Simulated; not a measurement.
LuBrO:
```cif
data_Br2Lu2O2
_chemical_formula_sum 'Lu2 Br2 O2'
_space_group_name_H-M_alt 'P4/nmm :1'
_space_group_IT_number 129
_space_group_name_Hall 'P 4ab 2ab -1ab'
_cell_length_a 3.78084
_cell_length_b 3.78084
_cell_length_c 9.48719
_cell_angle_alpha 90.000
_cell_angle_beta 90.000
_cell_angle_gamma 90.000
loop_
_space_group_symop_operation_xyz
  'x, y, z'
  '-y+1/2, x+1/2, z'
  '-x, -y, z'
  'y+1/2, -x+1/2, z'
  'x+1/2, -y+1/2, -z'
  '-y, -x, -z'
  '-x+1/2, y+1/2, -z'
  'y, x, -z'
  '-x+1/2, -y+1/2, -z'
  'y, -x, -z'
  'x+1/2, y+1/2, -z'
  '-y, x, -z'
  '-x, y, z'
  'y+1/2, x+1/2, z'
  'x, -y, z'
  '-y+1/2, -x+1/2, z'
loop_
_atom_site_label
_atom_site_type_symbol
_atom_site_symmetry_multiplicity
_atom_site_Wyckoff_symbol
_atom_site_fract_x
_atom_site_fract_y
_atom_site_fract_z
_atom_site_occupancy
Lu1 Lu 2 c 0.00000 0.50000 0.38260 1
Br1 Br 2 c 0.50000 0.00000 0.20506 1
O1 O 2 b 0.50000 0.50000 0.50000 1
```

Relaxed at zero pressure with the unnamed program at the PBE level (PAW).

### Question
The volume is raised by 9 % and shape and atoms relax at that volume. What pressure results, and how do the axes share the change?

### Answer
-0.1 GPa; a 0.0 %, b 0.0 %, c 8.9 %; the energy rises by 1 meV/atom.

### Question
The gap sampled on the k-mesh is 4.30 eV before. And after?

### Answer
4.34 eV.

### Question
Give the new structure.

### Answer

Space group P4/nmm, origin choice 1 (No. 129); a = b = 3.783 Å, c = 10.331 Å, α = β = γ = 90.00°

```csv
atom,site,symmetry,x,y,z
Lu,2c,4mm,0.0000,0.5000,0.3922
Br,2c,4mm,0.5000,0.0000,0.2290
O,2b,-4m2,0.5000,0.5000,0.5000
```

The phase is kept; no other phase was compared at this pressure.

A phase with this formula and space group has been measured at room temperature (as given in COD 2214421: Acta Crystallographica Section E 63, i156 (2007)). The PBE relaxation kept the symmetry of its start; whether a distortion lowers the energy is not shown. The volume lies 15 % above the measured one (room temperature; 293 K; as given in COD 2214421: Acta Crystallographica Section E 63, i156 (2007)). A crystal of weakly bound layers computed without a dispersion correction: the cell and the soft elastic constants depend strongly on that. Scalar-relativistic: spin–orbit coupling is off unless named, which matters more the heavier the elements.

Potentials: the later of the program's two PAW sets.
